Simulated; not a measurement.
The input, for the program:

```yaml
crystal:
  periodic: [false, false, false]
  atoms:
    - {symbol: Ge, position_ang: [0.000000, 0.000000, 0.000000]}
    - {symbol: Be, position_ang: [0.000000, 0.000000, 2.167800]}
basis:
  gaussian: {orbitals: 6-31G}
total_charge: 1
magnetization: {spin_polarized: false, initial_magnetization: 1}
correlation: {method: ccsdt, electrons: valence}
accuracy: high
scf: {lower_state_search: light}
```

```sh
$ dft run in.yaml --threads 1 --pin off --events-out ev --progress --plain --max-ram 2393MiB
```

The program prints:

```
610 factors; integrals over basis functions are off by at most 4.2e-9 eV
mean field evaluation 1: about -56852.9474 eV, gradient 7.1e0 eV
mean field evaluation 2: about -56852.9926 eV, gradient 7.3e0 eV
mean field evaluation 4: about -56853.2044 eV, gradient 9.9e-1 eV
mean field evaluation 8: about -56853.2150 eV, gradient 9.8e-3 eV
mean field evaluation 16: about -56853.1126 eV, gradient 3.5e0 eV
mean field evaluation 32: about -56853.2150 eV, gradient 4.3e-7 eV
mean field evaluation 64: about -56851.5542 eV, gradient 8.9e0 eV
mean field evaluation 96: about -56853.2150 eV, gradient 1.5e-2 eV
mean field evaluation 128: about -56850.7471 eV, gradient 1.2e0 eV
mean field evaluation 160: about -56853.2150 eV, gradient 1.9e-4 eV
...
mean field -56853.21501669 eV, -2089.3171153703 hartree, gradient 7.7e-9 eV, S^2 0.750000; 9 other end points of the search recorded, 0 dependent functions left out
...
determinant -56853.21501669 eV, -2089.3171153703 hartree, with singles and doubles -56859.03781840 eV, -2089.5310993861 hartree
determinant -56852.70134829 eV, -2089.2982384046 hartree, with singles and doubles -56858.12560526 eV, -2089.4975761715 hartree
determinant -56850.78868116 eV, -2089.2279491840 hartree, with singles and doubles -56856.65489167 eV, -2089.4435284441 hartree
9 core orbitals not correlated: weight in the atoms' cores, before any rotation towards them, 1.000 or more for the frozen orbitals, at most 0.000 for the correlated occupied ones
reference -56853.21501669 eV, -2089.3171153703 hartree; 9, 8 occupied and 20, 21 virtual orbitals, 610 factors
second order -5.57340717 eV of doubles, -0.01132967 eV of singles
...
cycle  25  -5.95238561 eV  change    4.7e-8 eV  update   1.4e-7
cycle  26  -5.95238572 eV  change   -1.1e-7 eV  update   8.4e-8
cycle  27  -5.95238571 eV  change    6.8e-9 eV  update   5.3e-8
cycle  28  -5.95238575 eV  change   -4.5e-8 eV  update   3.4e-8
cycle  29  -5.95238573 eV  change    2.0e-8 eV  update   2.8e-8
cycle  30  -5.95238574 eV  change   -1.2e-8 eV  update   1.7e-8
cycle  31  -5.95238574 eV  change    4.4e-9 eV  update   1.1e-8
cycle  32  -5.95238573 eV  change    5.8e-9 eV  update   5.7e-9
cycle  33  -5.95238573 eV  change   6.5e-10 eV  update   2.5e-9
cycle  34  -5.95238573 eV  change   2.9e-10 eV  update   1.5e-9
Total energy: -56859.16740243 eV, -2089.5358615113 hartree
```

Ran on 1 thread of INTEL XEON PLATINUM 8581C, shared host: 14 s wall, 0.27 GiB peak host memory.

Hardware: one thread of Intel Xeon Platinum 8581C. The machine was shared, and the program was a development build.
